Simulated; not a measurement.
C3H4FN, SMILES N#CCCF, a ladder of methods at one geometry

Computed with an electronic-structure code, Python API.

Run as a notebook:

In [1]:
```python
from pathlib import Path

import dft
from ase import Atoms
import numpy as np

atoms = Atoms(["N", "C", "C", "C", "F", "H", "H", "H", "H"], positions=[
    [2.5147, -0.7315, 0.0039],
    [1.5072, -0.1599, 0.0705],
    [0.247, 0.5871, 0.1258],
    [-0.927, -0.3175, -0.1855],
    [-1.1424, -1.1514, 0.8675],
    [0.1229, 1.0261, 1.1214],
    [0.2807, 1.4056, -0.6013],
    [-1.8389, 0.2708, -0.3237],
    [-0.7641, -0.9292, -1.0785],
])
geometry = dft.Crystal.molecule_from_ase(atoms)
```

In [2]:
```python
model = geometry.calculation().basis(gaussian="cc-pVDZ")
```

In [3]:
```python
print("functional    E (Ha)        dipole (D)   HOMO (eV)  LUMO (eV)")
for name in ["revpbe", "hf", "hse06", "pbe", "r2scan"]:
    rep = model.functional(name).forces().orbitals().run(runs_dir="runs").report
    lines = Path(rep["orbitals_path"]).read_text().splitlines()
    field_of = lambda key: [line.split("=")[1].strip() for line in lines if line.startswith(key)]
    orbitals = [(27.211386 * float(e), s, float(n)) for e, s, n in zip(field_of("Ene="), field_of("Spin="), field_of("Occup="))]
    homo = max(e for e, _, n in orbitals if n > 0.5)
    lumo = min(e for e, _, n in orbitals if n < 0.5)
    dipole = 4.803205 * np.linalg.norm(rep["charge_distribution"]["dipole_moment_e_ang"])
    print(f"{name:10s} {rep['free_energy_ev'] / 27.211386246:14.6f} {dipole:9.3f} {homo:11.3f} {lumo:10.3f}")
```
```text
functional    E (Ha)        dipole (D)   HOMO (eV)  LUMO (eV)
revpbe        -271.225610     3.956      -7.697     -0.269
hf            -269.824145     4.572     -12.549      4.090
hse06         -270.994919     4.167      -8.867      0.281
pbe           -270.990732     3.971      -7.750     -0.353
r2scan        -271.163768     4.181      -8.147     -0.105
```

These settings explore the input space; basis and method may be short of convergence. The geometry is a force-field or estimated start, not a minimum of this method, and the basis set is short of its limit. A lower total doesn't mark the better method: functionals have no common bound, and MP2 and coupled cluster aren't variational. Levels such as HOMO and LUMO are orbital energies: with these approximate functionals they aren't the ionisation energy and electron affinity, and their gap isn't the fundamental gap. hse06 follows the composition of plane-wave codes, whose totals differ by tens of mHa, up to about 0.1 Ha, from the form usual in Gaussian-basis programs (wpbeh). Finished in 16 s on 1 thread of Arm Neoverse V1, on a shared host, peak memory 0.24 GiB.
